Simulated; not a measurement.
Nudged elastic band run: H7NSi

input.yaml

```yaml
crystal:
  periodic: [false, false, false]
  atoms:
    - { symbol: Si, position_ang: [-0.29816, 0.546843, 0.006972] }
    - { symbol: "N", position_ang: [0.046977, -0.042591, 1.603886] }
    - { symbol: H, position_ang: [-0.713931, -0.400917, 2.17132] }
    - { symbol: H, position_ang: [0.70632, 0.464353, 2.185058] }
    - { symbol: H, position_ang: [1.003224, 0.78327, -0.685968] }
    - { symbol: H, position_ang: [-1.082399, 1.825941, -0.069599] }
    - { symbol: H, position_ang: [-1.090312, -0.498914, -0.70623] }
    - { symbol: H, position_ang: [1.725878, -2.917091, 1.899882] }
    - { symbol: H, position_ang: [1.351604, -2.263092, 1.774179] }
basis:
  gaussian: { orbitals: def2-SVP }
hamiltonian:
  xc: pbe0
neb:
  order_check: false
  images: 2
  f_tol: 0.05
  max_iterations: 60
  climbing: false
  final_atoms:
    - { symbol: Si, position_ang: [0.38448393, 0.03656315, -0.45329459] }
    - { symbol: "N", position_ang: [-0.03624502, -0.61899798, 2.38762062] }
    - { symbol: H, position_ang: [-0.99838463, -0.88631435, 2.59293864] }
    - { symbol: H, position_ang: [0.1807451, 0.16148955, 3.00653414] }
    - { symbol: H, position_ang: [0.59491413, 0.37403532, -1.90469052] }
    - { symbol: H, position_ang: [0.44690132, 1.32700486, 0.29103611] }
    - { symbol: H, position_ang: [-0.95751287, -0.6068568, -0.3622013] }
    - { symbol: H, position_ang: [1.48698854, -0.89241952, -0.07281452] }
    - { symbol: H, position_ang: [0.5473105, -1.39670222, 2.69437142] }
  initial_path:
    images:
      - { positions_ang: [[-0.29816, 0.546843, 0.006972], [0.046977, -0.042591, 1.603886], [-0.713931, -0.400917, 2.17132], [0.70632, 0.464353, 2.185058], [1.003224, 0.78327, -0.685968], [-1.082399, 1.825941, -0.069599], [-1.090312, -0.498914, -0.70623], [1.725878, -2.917091, 1.899882], [1.351604, -2.263092, 1.774179]] }
      - { positions_ang: [[-0.12371791, 0.23802051, 0.0278722], [0.04569575, -0.097264, 1.99914224], [-0.77727955, -0.43792713, 2.54368285], [0.86137369, 0.22513437, 2.54037503], [1.21507708, 0.35939176, -0.55906356], [-0.86251712, 1.4803016, -0.22677722], [-0.85099436, -0.87572984, -0.59203783], [1.1850992, -1.87004797, 0.91489315], [0.95646421, -1.52407731, 1.53141315]] }
      - { positions_ang: [[0.10383007, 0.06792723, -0.12554999], [0.01795508, -0.28939966, 2.26038711], [-0.87209743, -0.59972625, 2.6842224], [0.68618205, 0.12417989, 2.81420041], [1.07897379, 0.22298021, -0.9653044], [-0.35275034, 1.31398955, -0.10656552], [-0.80672798, -0.91171077, -0.47736159], [1.10546938, -1.19515747, 0.25732764], [0.68836638, -1.23528072, 1.83814395]] }
      - { positions_ang: [[0.38448393, 0.03656315, -0.45329459], [-0.03624502, -0.61899798, 2.38762062], [-0.99838463, -0.88631435, 2.59293864], [0.1807451, 0.16148955, 3.00653414], [0.59491413, 0.37403532, -1.90469052], [0.44690132, 1.32700486, 0.29103611], [-0.95751287, -0.6068568, -0.3622013], [1.48698854, -0.89241952, -0.07281452], [0.5473105, -1.39670222, 2.69437142]] }
```

Run as:

```bash
$ dft run input.yaml --threads 1 --pin off --max-ram 2048MiB --backend cpu --events-out ev --progress --plain --runs-dir out
```

Output, in part (warnings, iteration lines, the closing report on the highest movable image, with atoms numbered from 0):

```
NEB end point (image 0): max|allowed force component| = 5.555e-3 eV/Å (the criterion of neb.relax_end_points is 1.000e-2)
NEB end point (image 3): max|allowed force component| = 2.455e-2 eV/Å (the criterion of neb.relax_end_points is 1.000e-2)
NEB iter   1: max|band force component| = 5.186e0 eV/Å  barrier→ = 3.4992 eV  barrier← = 3.5142 eV  Δτ_max = 0.1990 Å  (84 SCF iters)
NEB iter   2: max|band force component| = 2.313e0 eV/Å  barrier→ = 1.6284 eV  barrier← = 1.6434 eV  Δτ_max = 0.2000 Å  (50 SCF iters)
NEB iter   3: max|band force component| = 2.449e0 eV/Å  barrier→ = 1.1019 eV  barrier← = 1.1170 eV  Δτ_max = 0.0995 Å  (49 SCF iters)
NEB iter   4: max|band force component| = 7.210e-1 eV/Å  barrier→ = 0.8448 eV  barrier← = 0.8598 eV  Δτ_max = 0.1967 Å  (44 SCF iters)
NEB iter   5: max|band force component| = 4.733e-1 eV/Å  barrier→ = 0.6862 eV  barrier← = 0.7013 eV  Δτ_max = 0.1378 Å  (44 SCF iters)
NEB iter   6: max|band force component| = 2.147e-1 eV/Å  barrier→ = 0.5866 eV  barrier← = 0.6016 eV  Δτ_max = 0.0740 Å  (46 SCF iters)
NEB iter   7: max|band force component| = 2.190e-1 eV/Å  barrier→ = 0.5905 eV  barrier← = 0.6055 eV  Δτ_max = 0.0370 Å  (42 SCF iters)
NEB iter   8: max|band force component| = 1.369e-1 eV/Å  barrier→ = 0.5909 eV  barrier← = 0.6059 eV  Δτ_max = 0.0251 Å  (42 SCF iters)
NEB iter   9: max|band force component| = 7.867e-2 eV/Å  barrier→ = 0.5744 eV  barrier← = 0.5894 eV  Δτ_max = 0.0367 Å  (42 SCF iters)
NEB iter  10: max|band force component| = 6.607e-2 eV/Å  barrier→ = 0.5683 eV  barrier← = 0.5833 eV  Δτ_max = 0.0367 Å  (41 SCF iters)
NEB iter  11: max|band force component| = 7.327e-2 eV/Å  barrier→ = 0.5640 eV  barrier← = 0.5790 eV  Δτ_max = 0.0184 Å  (42 SCF iters)
NEB iter  12: max|band force component| = 7.207e-2 eV/Å  barrier→ = 0.5614 eV  barrier← = 0.5764 eV  Δτ_max = 0.0092 Å  (41 SCF iters)
NEB iter  13: max|band force component| = 6.174e-2 eV/Å  barrier→ = 0.5623 eV  barrier← = 0.5773 eV  Δτ_max = 0.0092 Å  (44 SCF iters)
NEB iter  14: max|band force component| = 4.109e-2 eV/Å  barrier→ = 0.5631 eV  barrier← = 0.5782 eV  Δτ_max = 0.0000 Å  (88 SCF iters)
Total energy: -9471.71800977 eV, -348.0792166979 hartree
Atom 0 at     0.269126    -0.051128    -0.151429 Å, force     0.188299    -0.093868    -0.194916 eV/Å
Atom 1 at    -0.029618    -0.441398     2.172769 Å, force     0.035551    -0.144462     0.148728 eV/Å
Atom 2 at    -0.731008    -0.149570     2.853774 Å, force    -0.028854    -0.251915     0.046664 eV/Å
Atom 3 at     0.886227    -0.100188     2.467581 Å, force    -0.174887     0.007026     0.120758 eV/Å
Atom 4 at     1.076486     0.485003    -1.298659 Å, force    -0.112940    -0.003424    -0.443884 eV/Å
Atom 5 at    -0.529596     1.174221     0.228343 Å, force     0.354192    -0.078717     0.122390 eV/Å
Atom 6 at    -0.727410    -1.050661    -0.658020 Å, force     0.002041     0.029868    -0.006763 eV/Å
Atom 7 at     1.372592    -0.911396     0.465957 Å, force    -0.002870     0.395852    -0.212510 eV/Å
Atom 8 at     0.062403    -1.457081     2.099183 Å, force    -0.260532     0.139639     0.419533 eV/Å
Dipole moment:    -0.065865    -0.151919     0.809247 e Å
```

The forces met the threshold. No image climbed, so the highest image needn't sit at the top of the path. A band with more images between the same ends climbed to 1.83 eV, so this one has probably stepped over the top. So few images can step over the top or miss a turn of the path. The orbitals stay closed-shell, which can raise the energy where a bond breaks towards radicals; this wasn't checked here.

Final band (atoms are numbered from 1 in the order of the input):

| image | path coordinate (Å) | energy (kcal/mol) | Si1–N2 (Å) | H8–H9 (Å) | Si1–H8 (Å) |
| --- | --- | --- | --- | --- | --- |
| 0 | 0.00 | 0.0 | 1.74 | 0.76 | 4.44 |
| 1 | 2.12 | 6.3 | 1.75 | 0.77 | 2.73 |
| 2 | 4.25 | 13.0 | 2.38 | 2.16 | 1.53 |
| 3 | 6.37 | -0.3 | 2.95 | 2.97 | 1.49 |

The run took 41 s on 1 thread of AMD EPYC 7R43 64-Core Processor (Zen 3) (shared host), peak memory 0.13 GiB.
